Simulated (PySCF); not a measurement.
# C2H2F2 (SMILES F/C=C\F): levels of theory compared

Wanted: a comparison of 6 runs (HF/3-21G, B3LYP/6-311+G**, CAM-B3LYP/6-311+G**, M06-2X/6-311+G**, SCS-MP2/6-311+G**, CCSD(T)/6-311+G**) of C2H2F2. 

The calculation is run with PySCF 2.14.0.

3 further runs of the same task are left out: 3 set aside as unsound or not needed.

## Step 1: Starting point

C2H2F2 has 6 atoms, charge 0, and is taken as a singlet. SMILES: `F/C=C\F`. One bond was lengthened or shortened from a relaxed shape.

Bond lengths: F1–C2 1.335 Å, C2–C3 1.717 Å, C3–F4 1.335 Å, C2–H5 1.079 Å, C3–H6 1.078 Å. Angles: F1–C2–C3 123.7°, C2–C3–F4 123.7°, F1–C2–H5 113.2°, C3–C2–H5 123.0°, C2–C3–H6 123.2°, F4–C3–H6 113.1°.

## Step 2: A single-point energy at HF/3-21G (run 1)

Input file mol.xyz:

```xyz
6

F      0.412156    -0.851100    -1.850299
C      0.625006     0.012540    -0.855169
C     -0.327390     0.076410     0.572410
F     -1.362570    -0.733090     0.808990
H      1.459446     0.672440    -1.035239
H     -0.147270     0.778580     1.370930
```

Input file run.py:

```python
from pyscf import gto

mol = gto.M(
    atom='mol.xyz',
    charge=0,
    verbose=4,
    max_memory=1860,
    basis='3-21g',
)

hf = mol.RHF()
hf.conv_tol = 1e-10
hf.kernel()
if not hf.converged:
    hf = hf.newton().run(hf.mo_coeff, hf.mo_occ)

e_tot = hf.e_tot
print('Final energy', e_tot)
```

Launch:

```console
$ OMP_NUM_THREADS=1 python run.py
```

Output:

```text
PySCF version 2.14.0

[INPUT] num. atoms = 6
[INPUT] num. electrons = 32
[INPUT] charge = 0
[INPUT] spin (= nelec alpha-beta = 2S) = 0
[INPUT] symmetry False subgroup None
[INPUT] Mole.unit = angstrom
[INPUT] Symbol           X                Y                Z      unit          X                Y                Z       unit  Magmom
[INPUT]  1 F      0.412156000000  -0.851100000000  -1.850299000000 AA    0.778861960596  -1.608345904617  -3.496558358557 Bohr   0.0
[INPUT]  2 C      0.625006000000   0.012540000000  -0.855169000000 AA    1.181090166210   0.023697165602  -1.616035200218 Bohr   0.0
[INPUT]  3 C     -0.327390000000   0.076410000000   0.572410000000 AA   -0.618677435921   0.144393973178   1.081698130962 Bohr   0.0
[INPUT]  4 F     -1.362570000000  -0.733090000000   0.808990000000 AA   -2.574884125549  -1.385339324657   1.528769537512 Bohr   0.0
[INPUT]  5 H      1.459446000000   0.672440000000  -1.035239000000 AA    2.757953233592   1.270727435203  -1.956318183469 Bohr   0.0
[INPUT]  6 H     -0.147270000000   0.778580000000   1.370930000000 AA   -0.278299966365   1.471302966064   2.590682235950 Bohr   0.0

nuclear repulsion = 104.44501646762
number of shells = 24
number of NR pGTOs = 66
number of NR cGTOs = 40
basis = 3-21g
ecp = {}

******** <class 'pyscf.scf.hf.RHF'> ********
method = RHF
initial guess = minao
damping factor = 0
level_shift factor = 0
DIIS = <class 'pyscf.scf.diis.CDIIS'>
diis_start_cycle = 1
diis_space = 8
diis_damp = 0
SCF conv_tol = 1e-10
SCF conv_tol_grad = None
SCF max_cycles = 50
direct_scf = True
direct_scf_tol = 1e-13
Set gradient conv threshold to 1e-05
Initial guess from minao.
init E= -274.113388874329
  HOMO = -0.128479410867671  LUMO = 0.0584511690627036  gap/eV = 5.08664
cycle= 1 E= -274.010032742192  delta_E= 0.103  |g|= 0.615  |ddm|= 2.24
  HOMO = -0.363027881673823  LUMO = 0.0240689565711047  gap/eV = 10.53344
cycle= 2 E= -274.081994811611  delta_E= -0.072  |g|= 0.376  |ddm|= 0.633
  HOMO = -0.325610204069862  LUMO = 0.0772577634646634  gap/eV = 10.96260
cycle= 3 E= -274.10461931774  delta_E= -0.0226  |g|= 0.0525  |ddm|= 0.251
  HOMO = -0.313877174377252  LUMO = 0.0918230995389075  gap/eV = 11.03967
cycle= 4 E= -274.105845389495  delta_E= -0.00123  |g|= 0.0151  |ddm|= 0.0741
  HOMO = -0.316817037535573  LUMO = 0.0894466877703817  gap/eV = 11.05500
cycle= 5 E= -274.105983693539  delta_E= -0.000138  |g|= 0.00382  |ddm|= 0.0304
  HOMO = -0.316240671600586  LUMO = 0.0901914413836336  gap/eV = 11.05958
cycle= 6 E= -274.105994224741  delta_E= -1.05e-05  |g|= 0.000695  |ddm|= 0.00938
  HOMO = -0.316277364674084  LUMO = 0.0902082105046533  gap/eV = 11.06104
cycle= 7 E= -274.105994518006  delta_E= -2.93e-07  |g|= 0.000186  |ddm|= 0.00128
  HOMO = -0.316283618976009  LUMO = 0.0902043741086551  gap/eV = 11.06110
cycle= 8 E= -274.105994528272  delta_E= -1.03e-08  |g|= 9.23e-05  |ddm|= 0.000243
  HOMO = -0.316286636253761  LUMO = 0.0902021996816469  gap/eV = 11.06112
cycle= 9 E= -274.105994531034  delta_E= -2.76e-09  |g|= 7.43e-06  |ddm|= 0.000104
  HOMO = -0.316287288232614  LUMO = 0.0902020307227254  gap/eV = 11.06114
cycle= 10 E= -274.105994531063  delta_E= -2.91e-11  |g|= 1.51e-06  |ddm|= 1.28e-05
  HOMO = -0.31628734834817  LUMO = 0.0902019969797863  gap/eV = 11.06114
Extra cycle  E= -274.105994531062  delta_E= 9.09e-13  |g|= 7.08e-07  |ddm|= 2.11e-06
converged SCF energy = -274.105994531062
Final energy -274.10599453106204
```

It took 0.8 s on 1 thread of Arm Neoverse V1, shared host; peak memory 0.12 GiB.

## Step 3: The energy at B3LYP/6-311+G(d,p) (run 2)

Input file job.py:

```python
from pyscf import gto, dft

molecule = gto.M(
    atom='''
F      0.778862    -1.608346    -3.496558
C      1.181090     0.023697    -1.616035
C     -0.618677     0.144394     1.081698
F     -2.574884    -1.385339     1.528770
H      2.757953     1.270727    -1.956318
H     -0.278300     1.471303     2.590682
''',
    verbose=3,
    max_memory=1860,
    basis='6-311+g**',
    unit='bohr',
)

calc0 = dft.RKS(molecule, xc='b3lyp')
calc0.grids.level = 5
calc0.conv_tol = 1e-10
calc0.kernel()
if not calc0.converged:
    calc0 = calc0.newton().run(calc0.mo_coeff, calc0.mo_occ)

energy = calc0.e_tot
print('E(%s) = %.9f' % ('B3LYP', energy))
```

Launch:

```console
$ OMP_NUM_THREADS=1 python job.py
```

Output:

```text
converged SCF energy = -277.052159837871
E(B3LYP) = -277.052159838
```

It took 19 s on 1 thread of Arm Neoverse V1, shared host; peak memory 0.5 GiB.

Runs 3 to 4 aren't shown in full; the table further down has their settings and results.

## Step 4: The energy at SCS-MP2/6-311+G(d,p) (run 5)

Input file input.py:

```python
from pyscf import gto, scf, mp

mol = gto.Mole()
mol.atom = [
    ('F', (0.412156, -0.851100, -1.850299)),
    ('C', (0.625006, 0.012540, -0.855169)),
    ('C', (-0.327390, 0.076410, 0.572410)),
    ('F', (-1.362570, -0.733090, 0.808990)),
    ('H', (1.459446, 0.672440, -1.035239)),
    ('H', (-0.147270, 0.778580, 1.370930)),
]
mol.max_memory = 1860
mol.verbose = 3
mol.basis = '6-311+g**'
mol.build()

myscf = scf.RHF(mol)
myscf.conv_tol = 1e-10
myscf.kernel()
if not myscf.converged:
    myscf = myscf.newton().run(myscf.mo_coeff, myscf.mo_occ)

pt = mp.MP2(myscf, frozen=4).run()
energy = myscf.e_tot + 1.2 * pt.e_corr_os + pt.e_corr_ss / 3
print('Final energy', energy)
```

Launch:

```console
$ OMP_NUM_THREADS=1 python input.py
```

Output:

```text
converged SCF energy = -275.687784647517
E(RMP2) = -276.407488016708  E_corr = -0.719703369190666
E(SCS-RMP2) = -276.388997647009  E_corr = -0.701212999491759
Final energy -276.38899764700875
```

It took 2.7 s on 1 thread of Arm Neoverse V1, shared host; peak memory 0.26 GiB.

## Step 5: A single-point energy at CCSD(T)/6-311+G(d,p) (run 6)

Input file geometry.xyz:

```xyz
6

F      0.412156    -0.851100    -1.850299
C      0.625006     0.012540    -0.855169
C     -0.327390     0.076410     0.572410
F     -1.362570    -0.733090     0.808990
H      1.459446     0.672440    -1.035239
H     -0.147270     0.778580     1.370930
```

Input file run.py:

```python
from pyscf import gto, cc

molecule = gto.Mole()
molecule.atom = 'geometry.xyz'
molecule.spin = 0
molecule.basis = '6-311+g**'
molecule.verbose = 4
molecule.max_memory = 1860
molecule.charge = 0
molecule.build()

mf = molecule.RHF()
mf.conv_tol = 1e-10
mf.kernel()
if not mf.converged:
    mf = mf.newton().run(mf.mo_coeff, mf.mo_occ)

mycc = cc.CCSD(mf, frozen=4)
mycc.kernel()
e_t = mycc.ccsd_t()
etot = mycc.e_tot + e_t
print('E = %.10f Eh' % etot)
```

Launch:

```console
$ OMP_NUM_THREADS=1 python run.py
```

Output:

```text
PySCF version 2.14.0

[... 62 lines left out ...]
converged SCF energy = -275.687784647517
[... 12 lines left out ...]
Init t2, MP2 energy = -276.407488016157  E_corr(MP2) -0.719703368640247
[... 13 lines left out ...]
CCSD converged
[... 2 lines left out ...]
E = -276.4518111917 Eh
```

It took 76 s on 1 thread of Arm Neoverse V1, shared host; peak memory 0.73 GiB.

## Step 6: Overview of the runs

| run | level | integration grid | frozen core orbitals | energy (Eh) | dipole moment (D) of the reference | HOMO energy (eV) | LUMO energy (eV) | wall time |
| --- | --- | --- | --- | --- | --- | --- | --- | --- |
| 1 | HF/3-21G | – | – | -274.105995 | 3.02 | -8.61 | 2.45 | 0.8 s |
| 2 | B3LYP/6-311+G** | 5 | – | -277.052160 | 2.24 | -6.39 | -1.92 | 19 s |
| 3 | CAM-B3LYP/6-311+G** | 5 | – | -276.954538 | 2.35 | -7.89 | -0.60 | 28 s |
| 4 | M06-2X/6-311+G** | 5 | – | -276.937708 | 2.37 | -7.69 | -0.77 | 48 s |
| 5 | SCS-MP2/6-311+G** | – | 4 | -276.388998 | 2.67 | -8.82 | 1.82 | 2.7 s |
| 6 | CCSD(T)/6-311+G** | – | 4 | -276.451811 | 2.67 | -8.82 | 1.82 | 76 s |

## Step 7: Summary of results

| quantity | value |
| --- | --- |
| run 6: total energy | -276.45181 Eh |
| run 6: dipole moment (Hartree–Fock density) | 2.67 D |
| run 6: HOMO energy (Hartree–Fock orbitals) | -8.82 eV |
| run 6: LUMO energy (Hartree–Fock orbitals) | 1.82 eV |
| run 6: HOMO–LUMO gap (Hartree–Fock orbitals) | 10.63 eV |
| run 6: correlation energy (4 core orbitals frozen) | -764.0 mEh |
| run 6: (T) correction | -30.93 mEh |
| run 6: T1 diagnostic | 0.018 |

What this shows: Over runs 1, 2, 3, 4 the dipole moment (its size) runs from 2.24 D (B3LYP/6-311+G**) to 3.02 D (HF/3-21G). The two ends differ in method and basis. Over runs 1, 2, 3, 4 the HOMO–LUMO gap runs from 4.48 eV (B3LYP/6-311+G**) to 11.06 eV (HF/3-21G). Totals of different functionals can't be ranked against each other. All runs together took 2.9 min, the longest 76 s.
